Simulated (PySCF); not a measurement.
# Computed NMR parameters against published values

Bonds (- single, = double, # triple, : aromatic): C1-C2 1.514 Å, C2-C3 1.513 Å, C2-N4 1.510 Å, N4=O5 1.210 Å, N4-O6 1.210 Å. C1 carries H7, H8, H9; C2 carries H10; C3 carries H11, H12, H13. Formal charges: N4 +1, O6 -1.

What is known from experiment: δ 13C C2 78.8; C1/C3 20.8; δ 1H H10 4.44; H7/H8/H9/H11/H12/H13 1.53 ppm (measured; solution, not stated per compound (mostly CDCl3 or CCl4); Pretsch, Buehlmann, Badertscher, Structure Determination of Organic Compounds, 4th ed. (2009)).

Rapidly exchanging positions averaged, isolated molecule, no relativistic terms, single conformer. PBE0-D3(BJ)/def2-TZVP structure; shieldings: GIAO B97-2/pcSseg-2; PySCF 2.14.

(1) How close does the calculation come?

(2) How far are the unscaled 13C shifts from the references?

(3) How far are the unscaled 1H shifts from the references?

Results:

(1) 
Reference values: measured (solution, not stated per compound (mostly CDCl3 or CCl4); Pretsch, Buehlmann, Badertscher, Structure Determination of Organic Compounds, 4th ed. (2009)).
```csv
atoms,quantity,reference,computed,"computed, scaled"
C2,δ 13C,78.8,83.9,78.9
C1/C3,δ 13C,20.8,23.5,20.6
H10,δ 1H,4.44,4.59,4.45
H7/H8/H9/H11/H12/H13,δ 1H,1.53,1.43,1.49
```

Computed shifts are σ(ref) − σ with the named reference compound (TMS for H and C) calculated as an isolated molecule at the same level. The measured values may be among those fitted. Expected solution values come from regression of measured δ (H and C: mostly CDCl3, vs TMS) on computed σ: 13C: δ = 176.83 − 0.965σ (rms 2.0 ppm, 507 shifts, 2.1 ppm with the 1 outlier that the fit left out); 1H: δ = 29.81 − 0.938σ (rms 0.14 ppm, 293 shifts, 0.16 ppm with the 4 outliers that the fit left out). Occasional misses reach two or three times the rms, and more in compound classes unlike the fitted ones.

(2) Mean signed difference +3.90 ppm, mean absolute 3.90 ppm over 2 comparisons; the largest is +5.1 ppm at C2 (sp3 CH bonded to N).

(3) Mean signed difference +0.02 ppm, mean absolute 0.12 ppm over 2 comparisons; the largest is +0.15 ppm at H10 (hydrogen on an sp3 CH bonded to N).

The B97-2/pcSseg-2 NMR shielding run behind this (13 atoms in its input) took 45 s of wall time on one thread of Intel Xeon Platinum 8488C, with a peak memory of 1.4 GiB. The host was shared with other jobs.
